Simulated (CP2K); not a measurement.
# C3H7F (2-fluoropropane) at PM3, part 2 of 2

CP2K 2026.2.

## Step 3: The distorted shape

qs.inp

```
&GLOBAL
    PROJECT qs
    RUN_TYPE ENERGY
    PRINT_LEVEL MEDIUM
&END GLOBAL

&FORCE_EVAL
    METHOD QUICKSTEP
    &DFT
        &QS
            METHOD PM3
            EPS_DEFAULT 1.0E-10
            &SE
                &COULOMB
                    CUTOFF [angstrom] 50
                    RC_RANGE [angstrom] 0
                &END COULOMB
                &EXCHANGE
                    CUTOFF [angstrom] 50
                    RC_RANGE [angstrom] 0
                &END EXCHANGE
            &END SE
        &END QS
        &POISSON
            PERIODIC NONE
            POISSON_SOLVER ANALYTIC
        &END POISSON
        &SCF
            SCF_GUESS ATOMIC
            EPS_SCF 1.0E-06
            MAX_SCF 80
            ADDED_MOS 4
            &DIAGONALIZATION
                ALGORITHM STANDARD
            &END DIAGONALIZATION
            &MIXING
                METHOD DIRECT_P_MIXING
                ALPHA 0.4
            &END MIXING
        &END SCF
        &PRINT
            &MOMENTS
                PERIODIC F
                REFERENCE COM
                MAX_MOMENT 1
            &END MOMENTS
            &MO ON
                ENERGIES T
                OCCUPATION_NUMBERS T
                NDIGITS 6
                &EACH
                    QS_SCF 0
                &END EACH
                ADD_LAST NUMERIC
            &END MO
            &HIRSHFELD OFF
            &END HIRSHFELD
        &END PRINT
    &END DFT
    &SUBSYS
        &CELL
            ABC 11 11.6 11.1
            PERIODIC NONE
        &END CELL
        &COORD
            C     -0.375854     1.045280    -0.620036
            C     -0.620954    -0.306420     0.001664
            C      0.485046    -0.766020     0.917664
            F     -0.755454    -1.242220    -1.025436
            H     -1.183254     1.303580    -1.307036
            H     -0.321954     1.814280     0.153964
            H      0.707700     1.043900    -1.256000
            H     -1.577954    -0.307020     0.536664
            H      1.437146    -0.788520     0.382364
            H      0.275946    -1.766520     1.299564
            H      0.581446    -0.085420     1.766764
        &END COORD
        &TOPOLOGY
            &CENTER_COORDINATES
            &END CENTER_COORDINATES
        &END TOPOLOGY
    &END SUBSYS
&END FORCE_EVAL
```

Launch:

```sh
$ OMP_NUM_THREADS=1 cp2k.psmp qs.inp > qs.out
```

The program printed:

```text
CP2K| version string:                                       CP2K version 2026.2
 CP2K| Input file name                                                    qs.inp

 GLOBAL| Basis set file name                                           BASIS_SET
 GLOBAL| Potential file name                                           POTENTIAL
 GLOBAL| Coordinate file name                                      __STD_INPUT__
 GLOBAL| Method name                                                        CP2K
 GLOBAL| Project name                                                         qs
 GLOBAL| Run type                                                         ENERGY
 GLOBAL| FFT library                                                       FFTW3
 GLOBAL| Diagonalization library                                       ScaLAPACK
 GLOBAL| Global print level                                               MEDIUM
 GLOBAL| Total number of message passing processes                             1
 GLOBAL| Number of threads for this process                                    1
 GLOBAL| CPU model name                                                  UNKNOWN

 CELL| Volume [angstrom^3]:                                          1416.360000
 CELL| Vector a [angstrom]:      11.000     0.000     0.000   |a| =    11.000000
 CELL| Vector b [angstrom]:       0.000    11.600     0.000   |b| =    11.600000
 CELL| Vector c [angstrom]:       0.000     0.000    11.100   |c| =    11.100000
 CELL| Angle (b,c), alpha [degree]:                                    90.000000
 CELL| Angle (a,c), beta  [degree]:                                    90.000000
 CELL| Angle (a,b), gamma [degree]:                                    90.000000
 CELL| Numerically orthorhombic:                                             YES
 CELL| Periodicity                                                          NONE

 GENERATE|  Preliminary Number of Bonds generated:                             0
 GENERATE|  Achieved consistency in connectivity generation.

                                   2008 - 2015

 SEMIEMPIRICAL|                             Coulomb Integral cutoff/taper values
 SEMIEMPIRICAL| Cutoff [a.u.]                                             94.486
 SEMIEMPIRICAL| Taper  [a.u.]                                             94.486
 SEMIEMPIRICAL| Range  [a.u.]                                              0.000

 SEMIEMPIRICAL|                            Exchange Integral cutoff/taper values
 SEMIEMPIRICAL| Cutoff [a.u.]                                             94.486
 SEMIEMPIRICAL| Taper  [a.u.]                                             94.486
 SEMIEMPIRICAL| Range  [a.u.]                                              0.000

 ATOMIC KIND INFORMATION

  1. Atomic kind: C                                     Number of atoms:       3

     Orbital Basis Set                                             Carbon_STO-6G

       Number of orbital shell sets:                                           2
       Number of orbital shells:                                               2
       Number of primitive Cartesian functions:                               12
       Number of Cartesian basis functions:                                    4
       Number of spherical basis functions:                                    4
       Norm type:                                                              2

     AE Potential information for                                         Carbon
       Gaussian exponent of the core charge distribution:               3.373250
       Electronic configuration (s p d ...):                       2   2   0   0

  2. Atomic kind: F                                     Number of atoms:       1

     Orbital Basis Set                                           Fluorine_STO-6G

       Number of orbital shell sets:                                           2
       Number of orbital shells:                                               2
       Number of primitive Cartesian functions:                               12
       Number of Cartesian basis functions:                                    4
       Number of spherical basis functions:                                    4
       Norm type:                                                              2

     AE Potential information for                                       Fluorine
       Gaussian exponent of the core charge distribution:               3.858025
       Electronic configuration (s p d ...):                       2   5   0   0

  3. Atomic kind: H                                     Number of atoms:       7

     Orbital Basis Set                                           Hydrogen_STO-6G

       Number of orbital shell sets:                                           1
       Number of orbital shells:                                               1
       Number of primitive Cartesian functions:                                6
       Number of Cartesian basis functions:                                    1
       Number of spherical basis functions:                                    1
       Norm type:                                                              2

     AE Potential information for                                       Hydrogen
       Gaussian exponent of the core charge distribution:              12.500000
       Electronic configuration (s p d ...):                       1   0   0   0

 MOLECULE KIND INFORMATION

 All atoms are their own molecule, skipping detailed information

 TOTAL NUMBERS AND MAXIMUM NUMBERS

  Total number of            - Atomic kinds:                                   3
                             - Atoms:                                         11
                             - Shell sets:                                    15
                             - Shells:                                        15
                             - Primitive Cartesian functions:                 90
                             - Cartesian basis functions:                     23
                             - Spherical basis functions:                     23

  Maximum angular momentum of the orbital basis functions:                     1

 MODULE QUICKSTEP: ATOMIC COORDINATES IN ANGSTROM

   Atom Kind Element         X             Y             Z       Z(eff)     Mass
      1    1 C     6      5.194550      6.821400      4.700100   4.0000  12.0107
      2    1 C     6      4.949450      5.469700      5.321800   4.0000  12.0107
      3    1 C     6      6.055450      5.010100      6.237800   4.0000  12.0107
      4    2 F     9      4.814950      4.533900      4.294700   7.0000  18.9984
      5    3 H     1      4.387150      7.079700      4.013100   1.0000   1.0079
      6    3 H     1      5.248450      7.590400      5.474100   1.0000   1.0079
      7    3 H     1      6.278104      6.820020      4.064136   1.0000   1.0079
      8    3 H     1      3.992450      5.469100      5.856800   1.0000   1.0079
      9    3 H     1      7.007550      4.987600      5.702500   1.0000   1.0079
     10    3 H     1      5.846350      4.009600      6.619700   1.0000   1.0079
     11    3 H     1      6.151850      5.690700      7.086900   1.0000   1.0079

 SCF PARAMETERS         Density guess:                                    ATOMIC
                        --------------------------------------------------------
                        max_scf:                                              80
                        max_scf_history:                                       0
                        max_diis:                                              4
                        --------------------------------------------------------
                        eps_scf:                                        1.00E-06
                        eps_scf_history:                                0.00E+00
                        eps_diis:                                       1.00E-01
                        eps_eigval:                                     1.00E-05
                        --------------------------------------------------------
                        level_shift [a.u.]:                             0.000000
                        added MOs                                         4    0
                        --------------------------------------------------------
                        Mixing method:                           DIRECT_P_MIXING
                        --------------------------------------------------------
                        No outer SCF

 PW_GRID| Information for grid number                                          1
 PW_GRID| Cutoff [a.u.]                                                      1.0
 PW_GRID| spherical cutoff:                                                   NO
 PW_GRID|   Bounds   1             -4       4                Points:           9
 PW_GRID|   Bounds   2             -4       4                Points:           9
 PW_GRID|   Bounds   3             -4       4                Points:           9
 PW_GRID| Volume element (a.u.^3)   13.11         Volume (a.u.^3)      9558.0712
 PW_GRID| Grid span                                                    FULLSPACE

 POISSON| Solver                                                        ANALYTIC
 POISSON| Periodicity                                                       NONE

 Extrapolation method: initial_guess

 Number of electrons:                                                         26
 Number of occupied orbitals:                                                 13
 Number of molecular orbitals:                                                17

 Number of orbital functions:                                                 23
 Number of independent orbital functions:                                     23

 SCF WAVEFUNCTION OPTIMIZATION

  Step     Update method      Time    Convergence         Total energy    Change
  ------------------------------------------------------------------------------
     1 P_Mix/Diag. 0.40E+00    0.0     0.77834134       -26.8102530483 -2.68E+01
     2 P_Mix/Diag. 0.40E+00    0.0     0.47004312       -28.8771487729 -2.07E+00
     3 P_Mix/Diag. 0.40E+00    0.0     0.28319699       -30.4269417511 -1.55E+00
     4 P_Mix/Diag. 0.40E+00    0.0     0.17053111       -31.4739493411 -1.05E+00
     5 P_Mix/Diag. 0.40E+00    0.0     0.10267761       -32.1465427762 -6.73E-01
     6 P_Mix/Diag. 0.40E+00    0.0     0.06182737       -32.5670579427 -4.21E-01
     7 DIIS/Diag.  0.62E-02    0.0     0.05728265       -32.8259349151 -2.59E-01
     8 DIIS/Diag.  0.49E-03    0.0     0.00032024       -33.2253757502 -3.99E-01
     9 DIIS/Diag.  0.38E-03    0.0     0.00295255       -33.2253770091 -1.26E-06
    10 DIIS/Diag.  0.69E-03    0.0     0.00206778       -33.2253725075  4.50E-06
    11 DIIS/Diag.  0.22E-03    0.0     0.00041905       -33.2253795695 -7.06E-06
    12 DIIS/Diag.  0.35E-04    0.0     0.00013332       -33.2253798197 -2.50E-07
    13 DIIS/Diag.  0.88E-05    0.0     0.00002939       -33.2253798430 -2.33E-08
    14 DIIS/Diag.  0.31E-05    0.0     0.00000826       -33.2253798444 -1.39E-09
    15 DIIS/Diag.  0.79E-06    0.0     0.00000235       -33.2253798445 -1.17E-10
    16 DIIS/Diag.  0.16E-06    0.0     0.00000045       -33.2253798445 -1.17E-11

  *** SCF run converged in    16 steps ***

  Core-core repulsion energy [eV]:                           1765.35229086072763
  Core Hamiltonian energy [eV]:                             -1446.24475497102594
  Two-electron integral energy [eV]:                        -2446.43220123772517
  Electronic energy [eV]:                                   -2669.46085558988852

  Total energy [eV]:                                         -904.10856472916066

  Atomic reference energy [eV]:                               901.58628308370317
  Heat of formation [kcal/mol]:                               -58.16520113901245

 MO| EIGENVALUES AND OCCUPATION NUMBERS
 MO|
 MO|  Index      Eigenvalue [a.u.]        Eigenvalue [eV]             Occupation
 MO|      1              -1.354211             -36.849953               2.000000
 MO|      2              -1.013838             -27.587938               2.000000
 MO|      3              -0.876344             -23.846530               2.000000
 MO|      4              -0.707735             -19.258458               2.000000
 MO|      5              -0.656809             -17.872684               2.000000
 MO|      6              -0.621240             -16.904812               2.000000
 MO|      7              -0.615689             -16.753739               2.000000
 MO|      8              -0.539312             -14.675420               2.000000
 MO|      9              -0.505493             -13.755172               2.000000
 MO|     10              -0.501403             -13.643856               2.000000
 MO|     11              -0.491284             -13.368506               2.000000
 MO|     12              -0.468716             -12.754403               2.000000
 MO|     13              -0.443242             -12.061217               2.000000
 MO|     14               0.102733               2.795512               0.000000
 MO|     15               0.111105               3.023330               0.000000
 MO|     16               0.121027               3.293303               0.000000
 MO|     17               0.129281               3.517923               0.000000
 MO| Sum:                                                              26.000000
 MO| E(Fermi):           -0.443242 a.u.        -12.061217 eV
 MO| Band gap:            0.545975 a.u.         14.856728 eV

 POPULATION ANALYSIS

  # Atom   Element   Kind        Atomic population                    Net charge
       1      C         1                 4.150892                     -0.150892
       2      C         1                 3.922264                      0.077736
       3      C         1                 4.145266                     -0.145266
       4      F         2                 7.170677                     -0.170677
       5      H         3                 0.942819                      0.057181
       6      H         3                 0.947523                      0.052477
       7      H         3                 0.940401                      0.059599
       8      H         3                 0.944116                      0.055884
       9      H         3                 0.944415                      0.055585
      10      H         3                 0.943549                      0.056451
      11      H         3                 0.948078                      0.051922
 # Total charge                          26.000000                     -0.000000

 SE_DIPOLE| Dipole type                                             non-periodic
 SE_DIPOLE| Moment [a.u.]          -0.11125993      -0.47029366      -0.49002940
 SE_DIPOLE| Moment [Debye]         -0.28279450      -1.19536713      -1.24553037
 SE_DIPOLE| Derivative [a.u.]       0.00000000       0.00000000       0.00000000

 ENERGY| Total FORCE_EVAL ( QS ) energy [hartree]            -33.225379844521406

 MEMORY| Estimated peak process memory [MiB]                                 138

 -------------------------------------------------------------------------------
 ----                             MULTIGRID INFO                            ----
 -------------------------------------------------------------------------------
 total grid count     :           930              cutoff [a.u.]            1.00

 -------------------------------------------------------------------------------
 -                                                                             -
 -                                T I M I N G                                  -
 -                                                                             -
 -------------------------------------------------------------------------------
 SUBROUTINE                       CALLS  ASD         SELF TIME        TOTAL TIME
                                MAXIMUM       AVERAGE  MAXIMUM  AVERAGE  MAXIMUM
 CP2K                                 1  1.0    0.002    0.002    0.023    0.023
 qs_energies                          1  2.0    0.000    0.000    0.018    0.018
 scf_env_do_scf                       1  3.0    0.000    0.000    0.017    0.017
 scf_env_do_scf_inner_loop           16  4.0    0.000    0.000    0.017    0.017
 qs_scf_new_mos                      16  5.0    0.000    0.000    0.012    0.012
 calculate_dm_sparse                 16  6.0    0.000    0.000    0.007    0.007
 cp_dbcsr_plus_fm_fm_t               16  7.0    0.000    0.000    0.007    0.007
 dbcsr_multiply_generic              16  8.0    0.000    0.000    0.005    0.005
 qs_ks_update_qs_env                 16  5.0    0.000    0.000    0.004    0.004
 rebuild_ks_matrix                   16  6.0    0.000    0.000    0.004    0.004
 build_se_fock_matrix                16  7.0    0.000    0.000    0.004    0.004
 make_m2s                            32  9.0    0.000    0.000    0.003    0.003
 build_fock_matrix_coulomb           16  8.0    0.001    0.001    0.003    0.003
 qs_init_subsys                       1  2.0    0.000    0.000    0.002    0.002
 dbcsr_finalize                     285 10.2    0.001    0.001    0.002    0.002
 -------------------------------------------------------------------------------

 -------------------------------------------------------------------------------
```

Run time: 0.2 s. Hardware: 1 thread of Arm Neoverse V2, shared host.

## Step 4: Summary of results

This closing draws on all 2 parts.

At PM3:

| quantity | value |
| --- | --- |
| first shape: total energy | -33.23689 Eh |
| first shape: dipole moment | 1.75 D |
| first shape: HOMO energy | -12.17 eV |
| first shape: LUMO energy | 2.78 eV |
| first shape: HOMO–LUMO gap | 14.95 eV |
| first shape: heat of formation | -65.4 kcal/mol |
| distorted shape: total energy | -33.22538 Eh |
| distorted shape: dipole moment | 1.75 D |
| distorted shape: HOMO energy | -12.06 eV |
| distorted shape: LUMO energy | 2.80 eV |
| distorted shape: HOMO–LUMO gap | 14.86 eV |
| distorted shape: heat of formation | -58.2 kcal/mol |
| energy change with the C1–H7 bond stretched from 1.092 to 1.256 Å | 0.313 eV |

In words: With the C1–H7 bond stretched from 1.092 to 1.256 Å the energy rises by 0.31 eV (7.2 kcal/mol). The first shape isn't relaxed at this level, so the change isn't measured from a minimum.
